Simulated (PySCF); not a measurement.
An unknown is described by computed data only.

Formula: C3H4F2.

| Property | Result |
| --- | --- |
| Triplet | lowest triplet excitation (Tamm–Dancoff): 7.43 eV [TDA CAM-B3LYP/def2-SVPD] |
| Couplings | largest of the computed one-bond spin–spin couplings (means over like bonds): 19F–13C -302.4 (×2), 13C–1H +200.9 (×2), 13C–1H +170.4 (×2), 13C–13C +23.3, 13C–13C +15.1 (×2) Hz [B3LYP/pcJ-1] |
| Rotational structure | rotational constants A, B, C: 11.627, 3.588, 3.093 GHz [PBE0-D3(BJ)/def2-SVP] |
| Dipole | 1.23 D [CAM-B3LYP/def2-SVPD] |
| XPS | C1s 291.4, C1s 293.5 (×2), F1s 693.0 (×2) eV [ΔSCF SCAN, pcX-2 on the ionised atom, pcseg-1 elsewhere, spin-free X2C] |
| Valence photoelectron | vertical ionisation energy: 11.02 eV [ΔSCF CAM-B3LYP/def2-SVPD] |
| UV, first state | lowest singlet excitation: 7.84 eV (158 nm, f = 0.003) [TDDFT CAM-B3LYP/def2-SVPD] |
| UV, strongest line | among the 10 lowest singlet transitions: S8 at 9.71 eV (128 nm, f = 0.038) [TDDFT CAM-B3LYP/def2-SVPD] |
| Polarisability | 36.2 au [CAM-B3LYP/def2-SVPD] |

Gas-phase values; electronic properties from PySCF, density fitting. Levels stand in brackets. Geometry: PBE0-D3(BJ)/def2-SVP; no solvent, vibrations or thermal averaging.

Problem. Propose a structure and show how it fits.

Solution. Numbering: `[F:1][C@@H:2]1[CH2:3][C@H:4]1[F:5]`. Its formula, C3H4F2, gives 1 degree of unsaturation: 1 ring and 0 π bonds in the structure found. The couplings run between: -302.4 Hz, alkyl fluorine [F1] and sp3 C–F carbon [C2] (with 1 like pair); +200.9 Hz, sp3 C–F carbon [C2] and its hydrogen (with 1 like pair); +170.4 Hz, three-membered-ring carbon [C3] and its hydrogen (with 1 like pair); +23.3 Hz, sp3 C–F carbon [C2] and sp3 C–F carbon [C4]; +15.1 Hz, sp3 C–F carbon [C2] and three-membered-ring carbon [C3] (with 1 like pair). The core levels belong to: C1s 291.4 eV, three-membered-ring carbon [C3]; C1s 293.5 eV, sp3 C–F carbon [C2/C4]; F1s 693.0 eV, alkyl fluorine [F1/F5]. The first electron is taken from the HOMO, whose largest Löwdin shares are 0.24 on each of 2 atoms of one kind (sp3 C–F carbon) and 0.17 on each of 2 atoms of one kind (alkyl fluorine). The optimised geometry has point group C2 and is an asymmetric top. Structure: `F[C@@H]1C[C@H]1F`. Computed isomers that give other values at the same levels: `C=CC(F)F` (rotational constant A: 9.000 GHz; this holds for the one conformer computed); `FC1(F)CC1` (core binding energies: C1s 291.4 (×2), C1s 295.6, F1s 693.4 (×2) eV); `C/C(F)=C/F` (core binding energies: C1s 291.7, C1s 292.8, C1s 293.2, F1s 693.2, F1s 693.2 eV). The assignments are read from this structure; whether some other isomer fits the data as well wasn't checked. The mirror image fits equally.

Time and hardware: 7 timed runs behind this (inputs of 9 atoms) took 11 to 27 s of wall time each (median 19 s), on one thread of Arm Neoverse V2 (where recorded). For example: B3LYP/pcJ-1 indirect spin-spin coupling, 18 s; PBE0-D3(BJ)/def2-SVP geometry optimisation (2 runs), 19 to 21 s each; TDDFT CAM-B3LYP/def2-SVPD, 27 s. Each time covers all that its run computed. Some hosts were shared, so the times are rough.
